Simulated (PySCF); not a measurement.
# Methylsilylchloride (CH5ClSi): NMR shifts, electronic excitations and K edges in gas and solvents

Aim: compute the NMR shifts, electronic excitations and K edges of Methylsilylchloride (CH5ClSi) (`C[SiH2]Cl`), and see what a dielectric continuum does where one was used.

Programs: PySCF 2.14.0, with density-fitted response routines of our own. Each step states its level of theory. These are calculated values for one molecule, in the gas phase or a continuum, unless marked as measured. Atoms are numbered from 0 throughout.

### 1 Starting geometry

8 atoms, charge 0, multiplicity 1; geometry from: GFN2-xTB. The atoms were then displaced at random by about 0.01 Å, so the start is not that level's minimum.

Bonds of the start (Å): C0–Si1 1.87, Si1–Cl2 2.02, C0–H3 1.09, C0–H4 1.12, C0–H5 1.07, Si1–H6 1.46, Si1–H7 1.46.

### 2 Geometry optimisation at PBE0-D3(BJ)/def2-SVP

What the job is given:

```
{"job": {"xc": "PBE0", "basis": "def2-SVP", "d3": "d3bj", "grid": 1, "shake": 0.01, "kind": "geom"}, "charge": 0, "multiplicity": 1}
C     -0.990830     0.017780    -0.046070
Si     0.864820    -0.181090     0.012000
Cl     1.707490     1.618420     0.350470
H     -1.363530     0.447260     0.879970
H     -1.307970     0.719370    -0.854070
H     -1.512040    -0.899790    -0.234530
H      1.390470    -0.676240    -1.261270
H      1.266730    -1.064860     1.101040
```

Run with:

```console
OMP_NUM_THREADS=1 python probes_run.py task.json out
```

One launch serves the whole session: the jobs run in the order shown.

What it wrote:

```text
step   0  E = -790.27078837  max force = 0.022786
step   1  E = -790.27370344  max force = 0.008498
step   2  E = -790.27396198  max force = 0.004616
step   3  E = -790.27404355  max force = 0.000758
step   4  E = -790.27404424  max force = 0.000502
step   5  E = -790.27404487  max force = 0.000250
optimisation converged
```

It took 17 s on 1 thread of AMD EPYC 7R43, shared host; peak memory 0.33 GiB.

The steps of the relaxation:

| step | energy from step 0 (eV) | largest force component (eV/Å) |
| --- | --- | --- |
| 0 | 0.0000 | 1.1717 |
| 1 | -0.0793 | 0.4370 |
| 2 | -0.0864 | 0.2374 |
| 3 | -0.0886 | 0.0390 |
| 4 | -0.0886 | 0.0258 |
| 5 | -0.0886 | 0.0129 |

Close pairs (by a distance rule), those that changed most:

| bond | before (Å) | after (Å) | change (Å) |
| --- | --- | --- | --- |
| Si1–Cl2 | 2.016 | 2.076 | +0.060 |
| Si1–H7 | 1.459 | 1.491 | +0.032 |
| C0–H5 | 1.072 | 1.102 | +0.030 |
| Si1–H6 | 1.464 | 1.491 | +0.027 |
| C0–H4 | 1.116 | 1.100 | -0.016 |
| C0–H3 | 1.087 | 1.100 | +0.014 |
| C0–Si1 | 1.867 | 1.866 | -0.001 |

The end geometry stands in the next job.

| at the end point | value |
| --- | --- |
| point group (found at 0.08 Å tolerance) | Cs |
| rotational constants (GHz, main isotopes) | 15.952, 3.825, 3.268 |
| dipole moment (D) | 1.92 |

### 3 Nuclear shieldings: PBE0/pcSseg-1 in acetone

What the job is given:

```
{"job": {"kind": "nmr", "xc": "PBE0", "basis": "pcSseg-1", "solvent": "acetone", "pop": true}, "charge": 0, "multiplicity": 1}
C      0.238812     1.309137     1.112182
Si     2.081771     1.033592     1.203768
Cl     3.043618     2.840810     1.546272
H     -0.138939     1.736945     2.052972
H     -0.012433     1.998929     0.292582
H     -0.278154     0.352686     0.932730
H      2.609819     0.480975    -0.076183
H      2.436136     0.116408     2.324432
```

With the program's defaults for keys left out, this is: GIAO PBE0/pcSseg-1 NMR shielding, non-relativistic, IEF-PCM acetone.

What it wrote:

```text
coarse grid: 7440 points
cycle   1  E = -790.4574569383  dE = -2.455e-02  |g| = 3.382e-01  |ddm| = 2.345e+00
cycle   2  E = -790.4551528960  dE =  2.304e-03  |g| = 3.558e-01  |ddm| = 6.205e-01
cycle   3  E = -790.4867249640  dE = -3.157e-02  |g| = 1.912e-02  |ddm| = 3.111e-01
cycle   4  E = -790.4867889991  dE = -6.404e-05  |g| = 1.276e-02  |ddm| = 3.184e-02
cycle   5  E = -790.4868268995  dE = -3.790e-05  |g| = 8.635e-04  |ddm| = 1.268e-02
cycle   6  E = -790.4868270622  dE = -1.626e-07  |g| = 2.546e-04  |ddm| = 1.678e-03
final grid: 61744 points
cycle   7  E = -790.5027470867  dE = -1.351e-05  |g| = 4.872e-03  |ddm| = 1.023e-02
cycle   8  E = -790.5027455045  dE =  1.582e-06  |g| = 5.162e-03  |ddm| = 7.226e-03
cycle   9  E = -790.5027521147  dE = -6.610e-06  |g| = 4.181e-04  |ddm| = 3.939e-03
cycle  10  E = -790.5027521439  dE = -2.920e-08  |g| = 7.392e-05  |ddm| = 3.697e-04
cycle  11  E = -790.5027521452  dE = -1.247e-09  |g| = 1.699e-05  |ddm| = 9.747e-05
cycle  12  E = -790.5027521452  dE = -5.798e-11  |g| = 3.410e-06  |ddm| = 2.047e-05
converged SCF energy = -790.5027521452

GIAO shielding tensors (ppm)
atom      isotropic    diamagn.    paramagn.     s11        s22        s33       span
  0 C      184.891     254.868     -69.977    172.492    186.049    196.132     23.640
  1 Si     352.251     876.496    -524.245    292.079    361.899    402.774    110.695
  2 Cl     999.475    1146.340    -146.865    958.348    994.994   1045.084     86.736
  3 H       30.478      28.669       1.809     26.268     28.354     36.810     10.542
  4 H       30.475      30.859      -0.384     26.267     28.344     36.813     10.545
  5 H       30.779      32.692      -1.913     26.478     27.077     38.782     12.304
  6 H       26.132      28.073      -1.942     22.135     24.805     31.455      9.320
  7 H       26.131      27.150      -1.020     22.133     24.805     31.454      9.320
```

Wall time 8.8 s (1 thread of AMD EPYC 7R43, shared host); peak memory 0.43 GiB.

Shifts follow as δ = σ(reference) − σ, with reference shieldings (ppm) from runs at the same level and on the same kind of geometry: 1H TMS 31.24, 13C TMS 185.4, 29Si TMS 351.8. The references are single molecules in the same continuum. Atoms listed in one row are averaged.

| atoms | environment | σ (ppm) | δ (ppm) |
| --- | --- | --- | --- |
| C0 | methyl carbon bonded to Si | 184.9 | 0.5 |
| H6, H7 | hydrogen on a silicon bonded to C, Cl | 26.13 | 5.11 |
| H3, H4, H5 | hydrogen on a methyl carbon bonded to Si | 30.58 | 0.66 |
| Si1 | silicon bonded to C, Cl, 2 H | 352.3 | -0.5 |
| Cl2 | chlorine bonded to Si | 999 | – |

The run also stored atomic charges by several schemes (e):

```csv
atoms,Mulliken,IAO,Hirshfeld,ESP fit
C0,-0.64,-0.73,-0.21,-0.46
Si1,0.68,0.82,0.36,0.57
Cl2,-0.39,-0.36,-0.18,-0.29
```

Mayer bond orders: C0–Si1 0.99, Si1–Cl2 0.89.

### 4 Nuclear shieldings: PBE0/pcSseg-1 in benzene

Settings changed since step 3:

```diff
@@ -1,2 +1,2 @@
-{"job": {"kind": "nmr", "xc": "PBE0", "basis": "pcSseg-1", "solvent": "acetone", "pop": true}, "charge": 0, "multiplicity": 1}
+{"job": {"kind": "nmr", "xc": "PBE0", "basis": "pcSseg-1", "solvent": "benzene", "pop": false}, "charge": 0, "multiplicity": 1}
 C      0.238812     1.309137     1.112182
```

Level: GIAO PBE0/pcSseg-1 NMR shielding, non-relativistic, IEF-PCM benzene.

What it wrote:

```text
coarse grid: 7440 points
cycle   1  E = -790.4551078510  dE = -2.233e-02  |g| = 3.410e-01  |ddm| = 2.346e+00
cycle   2  E = -790.4519459786  dE =  3.162e-03  |g| = 3.636e-01  |ddm| = 6.419e-01
cycle   3  E = -790.4851480367  dE = -3.320e-02  |g| = 1.737e-02  |ddm| = 3.281e-01
cycle   4  E = -790.4852007823  dE = -5.275e-05  |g| = 1.174e-02  |ddm| = 2.995e-02
cycle   5  E = -790.4852334391  dE = -3.266e-05  |g| = 1.170e-03  |ddm| = 1.223e-02
cycle   6  E = -790.4852337406  dE = -3.015e-07  |g| = 3.673e-04  |ddm| = 1.837e-03
final grid: 61744 points
cycle   7  E = -790.5011541382  dE = -1.347e-05  |g| = 4.861e-03  |ddm| = 1.023e-02
cycle   8  E = -790.5011524821  dE =  1.656e-06  |g| = 5.173e-03  |ddm| = 7.276e-03
cycle   9  E = -790.5011591273  dE = -6.645e-06  |g| = 4.227e-04  |ddm| = 4.017e-03
cycle  10  E = -790.5011591579  dE = -3.058e-08  |g| = 7.931e-05  |ddm| = 3.861e-04
cycle  11  E = -790.5011591594  dE = -1.480e-09  |g| = 1.780e-05  |ddm| = 1.061e-04
cycle  12  E = -790.5011591595  dE = -7.287e-11  |g| = 3.708e-06  |ddm| = 2.196e-05
converged SCF energy = -790.5011591595

GIAO shielding tensors (ppm)
atom      isotropic    diamagn.    paramagn.     s11        s22        s33       span
  0 C      184.548     254.816     -70.268    172.587    185.427    195.629     23.042
  1 Si     353.630     876.392    -522.763    294.560    361.700    404.628    110.069
  2 Cl     995.517    1146.168    -150.651    952.707    991.370   1042.473     89.766
  3 H       30.528      28.758       1.770     26.354     28.414     36.815     10.460
  4 H       30.527      30.920      -0.393     26.356     28.407     36.819     10.462
  5 H       30.929      32.836      -1.907     26.690     27.274     38.823     12.133
  6 H       26.144      28.041      -1.897     22.158     24.803     31.472      9.314
  7 H       26.144      27.114      -0.970     22.157     24.803     31.472      9.315
```

Wall time 5.4 s (1 thread of AMD EPYC 7R43, shared host); peak memory 0.43 GiB.

Key values: σ C0 184.5, Si1 353.6, Cl2 996, H6 26.14, H3 30.66 ppm (means over like atoms).

### 5 TDDFT and polarisability: CAM-B3LYP/def2-SVPD

Settings changed since step 4:

```diff
@@ -1,2 +1,2 @@
-{"job": {"kind": "nmr", "xc": "PBE0", "basis": "pcSseg-1", "solvent": "benzene", "pop": false}, "charge": 0, "multiplicity": 1}
+{"job": {"kind": "uv", "xc": "CAM-B3LYP", "basis": "def2-SVPD", "dynamic": true, "nstates": 6, "ntriplets": 0}, "charge": 0, "multiplicity": 1}
 C      0.238812     1.309137     1.112182
```

Level: TDDFT CAM-B3LYP/def2-SVPD, vertical, gas phase, core orbitals frozen in the response.

What it wrote:

```text
coarse grid: 7440 points
cycle   1  E = -790.4775107424  dE = -3.035e-02  |g| = 3.020e-01  |ddm| = 2.954e+00
cycle   2  E = -790.4884900277  dE = -1.098e-02  |g| = 2.432e-01  |ddm| = 7.398e-01
cycle   3  E = -790.5044979183  dE = -1.601e-02  |g| = 1.411e-02  |ddm| = 3.332e-01
cycle   4  E = -790.5045698901  dE = -7.197e-05  |g| = 5.149e-03  |ddm| = 4.487e-02
cycle   5  E = -790.5045770815  dE = -7.191e-06  |g| = 1.729e-03  |ddm| = 8.742e-03
final grid: 61744 points
cycle   6  E = -790.5959094764  dE = -8.024e-06  |g| = 3.790e-03  |ddm| = 2.450e-02
cycle   7  E = -790.5959099050  dE = -4.285e-07  |g| = 3.562e-03  |ddm| = 8.613e-03
cycle   8  E = -790.5959132044  dE = -3.299e-06  |g| = 1.056e-04  |ddm| = 3.877e-03
cycle   9  E = -790.5959132070  dE = -2.530e-09  |g| = 4.449e-05  |ddm| = 2.208e-04
cycle  10  E = -790.5959132075  dE = -5.401e-10  |g| = 6.698e-06  |ddm| = 7.144e-05
converged SCF energy = -790.5959132075

Static polarisability (au): isotropic 53.904, principal 48.037 52.569 61.106

Singlet excitations
state   eV       nm        f      main configurations
  1   7.6752    161.5   0.01558   H-1->L+1 0.61, H-1->L 0.34
  2   7.7231    160.5   0.01718   H->L+1 0.57, H->L 0.37
  3   8.2899    149.6   0.00670   H-1->L 0.55, H-1->L+1 0.33
  4   8.3121    149.2   0.06454   H->L 0.53, H->L+1 0.39
  5   8.7806    141.2   0.00823   H-1->L+2 0.83
  6   8.9711    138.2   0.07731   H->L+2 0.89
```

Run time: 14 s. Hardware: 1 thread of AMD EPYC 7R43, shared host; peak memory 0.49 GiB.

The orbitals next to the gap, with their largest atomic shares:

```
orbital      eV                        atoms
 HOMO−3  -11.78  Cl2 30 %, Si1 26 %, H6 12 %
 HOMO−2  -11.68  Cl2 33 %, C0 26 %, Si1 21 %
 HOMO−1  -10.18  Cl2 61 %, Si1 18 %, H7 10 %
   HOMO  -10.16  Cl2 58 %, C0 17 %, Si1 14 %
   LUMO    1.02  Si1 35 %, C0 16 %, Cl2 11 %
 LUMO+1    1.19  Si1 33 %, Cl2 33 %, C0 10 %
 LUMO+2    1.71  Si1 29 %, Cl2 20 %, H7 13 %
```

With each of the 6 states as a Gaussian band of 0.4 eV half-width at 1/e, the curve within the window shown has maxima at 148 nm (ε 3,300), 140 nm (ε 3,700) L/(mol cm). Beyond the last state computed it falls off for lack of states. The curve at chosen wavelengths:

| nm | ε (L/mol/cm) |
| --- | --- |
| 134 | 1867 |
| 136 | 2843 |
| 137 | 3232 |
| 139 | 3641 |
| 141 | 3599 |
| 142 | 3496 |
| 144 | 3326 |
| 145 | 3300 |
| 147 | 3334 |
| 149 | 3328 |
| 150 | 3260 |
| 152 | 2981 |
| 154 | 2593 |
| 155 | 2400 |
| 157 | 2075 |
| 159 | 1835 |
| 160 | 1734 |
| 162 | 1529 |
| 164 | 1290 |
| 165 | 1158 |
| 167 | 882 |
| 168 | 747 |
| 170 | 506 |
| 172 | 317 |
| 173 | 244 |
| 175 | 137 |

Leading natural transition orbitals of singlet state 6: the hole lies on Cl2 59 %; C0 16 %; H6, H7 about 6 % each; the particle on H6, H7 about 27 % each; Cl2 15 %; Si1 10 %.

Leading natural transition orbitals of singlet state 1: the hole lies on Cl2 60 %; H6, H7 about 18 % each; the particle on Cl2 30 %; Si1 26 %; H6, H7 about 17 % each.

Ground-state properties from the same run:

| property | computed |
| --- | --- |
| dipole moment (D) | 2.01 |
| polarisability (Å³) | 7.99 |
| HOMO–LUMO gap (eV) | 11.18 |
| −ε(HOMO) (eV) | 10.16 |
| C6 with itself (au) | 1116 |

The fields below are evaluated on a grid from the run's orbitals.

Frontier orbitals at CAM-B3LYP/def2-SVPD, with the share of their density that lies nearest to each atom:

```
orbital  energy (eV)                                                      lies on
   HOMO       -10.16                                            Cl2 60 %; C0 16 %
   LUMO         1.02  H5, H6, H7 about 20 % each; Si1 10 %; H3, H4 about 9 % each
```

ELF in a plane through or near 4 of the atoms.

Ten even steps from ' ' (0.00) to '@' (1.00):
```
                                                        
                                                        
            ..::------::                                
        ::--==++******++--..                            
      ::==**##%%%%%%%%##++::                            
    ..++**%%%%::::==%%%%++::                            
    ::**##%%%%++##--++%%==..      ....                  
    ::++##%%%%--::==####--......--====::..              
    ..==++**####%%%%%%++--==**++++****++--..            
      ..::----++++::  ::  **@@##::::==++--..            
              ....  **++**::@@%%--==%%%%##--..          
              ::--..  ..  --####%%@@@@@@@@##--          
              ..--====::....::::%%@@@@@@@@@@==          
              ....::::::        **@@@@@@@@##::          
                                ..++####**..            
                                                        
                                                        
                                                        
                                                        
                                                        
```
The map spans 8.8 Å across and 8.5 Å up, centred on the molecule. Atoms in the plane (x, y in Å): C0 (1.0, 0.1), Si1 (-0.8, -0.2), Cl2 (-1.8, 1.6), H5 (1.5, -0.9).

On the surface of density 0.002 e/bohr³ the electrostatic potential runs from -0.62 V near Cl2 to 1.33 V near H5.

(Continued in part 2 of 2.)
